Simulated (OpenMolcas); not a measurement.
**H2S2 (SMILES SS): a chain of runs**

Aim: a single-point energy (singlet H2S2, HF/ANO-R0), then a single-point energy (singlet H2S2, CASSCF(6,6)/ANO-R1), then the energy (singlet H2S2, CASPT2(6,6)/ANO-R1), then the energy (triplet H2S2, CASPT2(6,6)/ANO-R1) of H2S2. 

Program for the calculation: OpenMolcas 26.06.

### Step 1. The system as given

H2S2: 4 atoms, total charge 0, spin state singlet. As SMILES, `SS`. Geometry: relaxed at PBE0-D4/def2-TZVP.

Bond lengths: S1–S2 2.046 Å, S1–H3 1.347 Å, S2–H4 1.347 Å. Angles: S1–S2–H4 98.6°, S2–S1–H3 98.6°.

### Step 2. A single-point energy at HF/ANO-R0 (sfX2C) (run 1)

step1.inp

```
&gateway
coord
4
bohr
S      1.48245235    -1.49139075     0.31499845
S      0.11379931     2.11944123     0.12729195
H     -0.42598206    -2.55602466     1.61926852
H     -1.17028849     1.92799308    -2.06159672
basis = ANO-R0
group = NoSym
&seward
&scf
prorbitals = 1 1
```

The run is started by

```
$ export MOLCAS_MEM=1860
$ pymolcas step1.inp > step1.log
```

Output:

```text
--- Start Module: gateway ---
[...]
--- Stop Module: gateway /rc=_RC_ALL_IS_WELL_ ---
--- Start Module: seward ---
[...]
      Basis functions           20
--- Stop Module: seward /rc=_RC_ALL_IS_WELL_ ---
[...]
--- Start Module: scf ---
[...]
       Convergence after   8 Iterations
[...]
::    Total SCF energy                               -798.0670395678
[...]
      Total spin, S                                     0.0000000000
[...]
      Total electronic charge=   34.000000
      Total            charge=   -0.000000
[...]
      Dipole Moment (debye):
      Origin of the operator (angstrom)=    0.3965    0.1560    0.1099
                   X= -1.2130E+00               Y= -4.7723E-01               Z= -3.3608E-01           Total=  1.3461E+00
      Quadrupole Moment (debye*angstrom):
[...]
--- Stop Module: scf /rc=_RC_ALL_IS_WELL_ ---
[...]
```

Wall time 2.2 s (1 thread of Arm Neoverse V1, shared host); peak memory 0.41 GiB.

### Step 3. A single-point energy at CASSCF(6,6)/ANO-R1 (sfX2C) (run 2)

step2.input

```
>>> EXPORT MOLCAS_PRINT=2

&GATEWAY
  Coord
  4
  bohr
  S      1.48245235    -1.49139075     0.31499845
  S      0.11379931     2.11944123     0.12729195
  H     -0.42598206    -2.55602466     1.61926852
  H     -1.17028849     1.92799308    -2.06159672
  Basis
  ANO-R0
  Group
  NoSym

&SEWARD

&RASSCF
  FileOrb
  $CurrDir/step1.ScfOrb
  Spin
  1
  Nactel
  6 0 0
  Inactive
  14
  Ras2
  6
  OrbListing
  Nothing
>>> COPY $Project.RunFile RUNFIL1
>>> COPY $Project.RasOrb INPORB

&GATEWAY
  Coord
  4
  bohr
  S      1.48245235    -1.49139075     0.31499845
  S      0.11379931     2.11944123     0.12729195
  H     -0.42598206    -2.55602466     1.61926852
  H     -1.17028849     1.92799308    -2.06159672
  Basis
  ANO-R1
  Group
  NoSym

&SEWARD
>>> COPY $Project.RunFile RUNFIL2

&EXPBAS

&RASSCF
  FileOrb
  $Project.ExpOrb
  Spin
  1
  Nactel
  6 0 0
  Inactive
  14
  Ras2
  6
  OrbListing
  Nothing
  OrbAppear
  Compact
```

The run is started by

```
$ export MOLCAS_MEM=1860
$ pymolcas step2.input > step2.log
```

Output:

```text
--- Start Module: gateway ---
[...]
--- Stop Module: gateway /rc=_RC_ALL_IS_WELL_ ---
[...]
      Basis functions           20
[...]
      Number of active orbitals                  6
[...]
      Spin quantum number                      0.0
[...]
      Active orbitals                            6
[...]
      Number of CSFs                           175
[...]
      Number of root(s) required                 1
[...]
      Convergence after 18 iterations
[...]
      printout of CI-coefficients larger than  0.05 for root  1
      energy=    -798.105506
      conf/sym  111111     Coeff  Weight
             1  222000  -0.97909 0.95861
            21  2ud0ud  -0.09387 0.00881
            34  202002   0.05191 0.00269
            41  022200   0.13229 0.01750
      Natural orbitals and occupation numbers for root  1
      sym 1:   1.958909   1.978842   1.978300   0.041137   0.020574   0.022237
      ************************************************************************************************************************
      *                                                    Final results                                                     *
[...]
::    RASSCF root number  1 Total energy:   -798.10550588
[...]
      Basis functions           46
[...]
--- Start Module: expbas ---
[...]
--- Stop Module: expbas /rc=_RC_ALL_IS_WELL_ ---
--- Start Module: rasscf ---
[...]
      Convergence after 17 iterations
[...]
      Natural orbitals and occupation numbers for root  1
      sym 1:   1.974452   1.978558   1.979602   0.025205   0.021453   0.020729
      ************************************************************************************************************************
      *                                                    Final results                                                     *
[...]
::    RASSCF root number  1 Total energy:   -798.46625262
[...]
      Total electronic charge=   34.000000
      Total            charge=   -0.000000
[...]
      Dipole Moment (debye):
      Origin of the operator (angstrom)=    0.3965    0.1560    0.1099
                   X= -1.1492E+00               Y= -4.5217E-01               Z= -3.1844E-01           Total=  1.2754E+00
      Quadrupole Moment (debye*angstrom):
[...]
--- Stop Module: rasscf /rc=_RC_ALL_IS_WELL_ ---
[...]
```

Wall time 7.8 s (1 thread of Arm Neoverse V1, shared host); peak memory 0.41 GiB.

### Step 4. A single-point energy at CASPT2(6,6)/ANO-R1 (sfX2C, ipea shift 0.25 Eh, pt2 variant SS) (run 3)

step3.inp

```
* H2S2 CASPT2
>>> EXPORT MOLCAS_PRINT=2

&GATEWAY
  Coord
  4
  bohr
  S      1.48245235    -1.49139075     0.31499845
  S      0.11379931     2.11944123     0.12729195
  H     -0.42598206    -2.55602466     1.61926852
  H     -1.17028849     1.92799308    -2.06159672
  Basis=ANO-R1
  Group=NoSym

&SEWARD

&RASSCF
  FileOrb=$CurrDir/step2.RasOrb
  Spin=1
  Nactel=6 0 0
  Inactive=14
  Ras2=6
  OrbListing=Nothing
  OrbAppear=Compact

&CASPT2
  Imaginary=0.2
```

The run is started by

```
$ export MOLCAS_MEM=1860
$ pymolcas step3.inp > step3.log
```

Output:

```text
--- Start Module: gateway ---
[...]
--- Stop Module: gateway /rc=_RC_ALL_IS_WELL_ ---
[...]
      Basis functions           46
[...]
--- Start Module: rasscf ---
[...]
      Number of active orbitals                  6
[...]
      Spin quantum number                      0.0
[...]
      Active orbitals                            6
[...]
      Number of CSFs                           175
[...]
      Number of root(s) required                 1
[...]
      Convergence after  4 iterations
[...]
      printout of CI-coefficients larger than  0.05 for root  1
      energy=    -798.466253
      conf/sym  111111     Coeff  Weight
             1  222000  -0.98320 0.96669
            18  2udud0  -0.05209 0.00271
            21  2ud0ud  -0.06778 0.00459
            39  ud20ud  -0.05809 0.00337
            41  022200   0.06709 0.00450
      Natural orbitals and occupation numbers for root  1
      sym 1:   1.974451   1.978558   1.979602   0.025206   0.021454   0.020729
      ************************************************************************************************************************
      *                                                    Final results                                                     *
[...]
::    RASSCF root number  1 Total energy:   -798.46625262
[...]
      Total electronic charge=   34.000000
      Total            charge=   -0.000000
[...]
      Dipole Moment (debye):
      Origin of the operator (angstrom)=    0.3965    0.1560    0.1099
                   X= -1.1493E+00               Y= -4.5217E-01               Z= -3.1844E-01           Total=  1.2754E+00
      Quadrupole Moment (debye*angstrom):
[...]
--- Stop Module: rasscf /rc=_RC_ALL_IS_WELL_ ---
--- Start Module: caspt2 ---
[...]
      E2 (Variational):          -0.2265439870
      Total energy:            -798.6927966100
[...]
      Reference weight:           0.90503
[...]
::    CASPT2 Root  1     Total energy:   -798.69279661
[...]
--- Stop Module: caspt2 /rc=_RC_ALL_IS_WELL_ ---
[...]
```

Run time: 4.5 s. Hardware: 1 thread of Arm Neoverse V1, shared host; peak memory 0.41 GiB.

### Step 5. The triplet: the energy at CASPT2(6,6)/ANO-R1 (sfX2C, ipea shift 0.25 Eh, pt2 variant SS) (run 4)

step4.inp

```
* H2S2 CASPT2

&GATEWAY
 COORD
 4
 angstrom
 S        0.784480      -0.789210       0.166690
 S        0.060220       1.121560       0.067360
 H       -0.225420      -1.352590       0.856880
 H       -0.619290       1.020250      -1.090950
 BASIS = ANO-R1
 GROUP = NoSym

&SEWARD

&RASSCF
 FILEORB = $CurrDir/step2.RasOrb
 SPIN = 3
 NACTEL = 6 0 0
 INACTIVE = 14
 RAS2 = 6
 ORBLISTING = Nothing
 ORBAPPEAR = Compact

&CASPT2
 IMAGINARY = 0.2
```

The run is started by

```
$ export MOLCAS_MEM=1860
$ pymolcas step4.inp > step4.log
```

Output:

```text
--- Start Module: gateway ---
[...]
--- Stop Module: gateway /rc=_RC_ALL_IS_WELL_ ---
[...]
      Basis functions           46
[...]
--- Start Module: rasscf ---
[...]
      Number of active orbitals                  6
[...]
      Spin quantum number                      1.0
[...]
      Active orbitals                            6
[...]
      Number of CSFs                           189
[...]
      Number of root(s) required                 1
[...]
      Convergence after 53 iterations
[...]
      printout of CI-coefficients larger than  0.05 for root  1
      energy=    -798.287856
      conf/sym  111111     Coeff  Weight
             1  22uu00  -0.98766 0.97547
            80  20uu02   0.10339 0.01069
            92  02uu20   0.09710 0.00943
      Natural orbitals and occupation numbers for root  1
      sym 1:   1.978526   1.975737   0.999941   0.999991   0.021544   0.024261
      ************************************************************************************************************************
      *                                                    Final results                                                     *
[...]
::    RASSCF root number  1 Total energy:   -798.28785592
[...]
      Total electronic charge=   34.000000
      Total            charge=   -0.000000
[...]
      Dipole Moment (debye):
      Origin of the operator (angstrom)=    0.3965    0.1560    0.1099
                   X= -5.1272E-01               Y= -2.4518E+00               Z= -1.7780E-01           Total=  2.5111E+00
      Quadrupole Moment (debye*angstrom):
[...]
--- Stop Module: rasscf /rc=_RC_ALL_IS_WELL_ ---
[...]
--- Start Module: caspt2 ---
[...]
      E2 (Variational):          -0.2405973088
      Total energy:            -798.5284532239
[...]
      Reference weight:           0.89672
[...]
::    CASPT2 Root  1     Total energy:   -798.52845322
[...]
--- Stop Module: caspt2 /rc=_RC_ALL_IS_WELL_ ---
[...]
```

Wall time 8.1 s (1 thread of Arm Neoverse V1, shared host); peak memory 0.41 GiB.

### Step 6. All runs side by side

| run | level | active rule | inactive | partner | energy (Eh) | dipole moment (D) of the reference | wall time |
| --- | --- | --- | --- | --- | --- | --- | --- |
| 1 | HF/ANO-R0 (sfX2C) | – | – | base | -798.067040 | 1.35 | 2.2 s |
| 2 | CASSCF(6,6)/ANO-R1 (sfX2C) | frontier window | 14 | base | -798.466253 | 1.28 | 7.8 s |
| 3 | CASPT2(6,6)/ANO-R1 (sfX2C, ipea shift 0.25 Eh, pt2 variant SS) | frontier window | 14 | base | -798.692797 | 1.28 | 4.5 s |
| 4 | CASPT2(6,6)/ANO-R1 (sfX2C, ipea shift 0.25 Eh, pt2 variant SS) | frontier window | 14 | triplet | – | – | 8.1 s |

### Step 7. What came out

| quantity | value |
| --- | --- |
| run 3, CASPT2(6,6)/ANO-R1: total energy | -798.69280 Eh |
| run 3, CASPT2(6,6)/ANO-R1: dipole moment (CASSCF density) | 1.28 D |

In run 1 the basis is minimal, so the values are rough. All runs together took 23 s, the longest 8.1 s. 1 of the 4 runs ended normally but are set aside, since settings or state are in doubt.
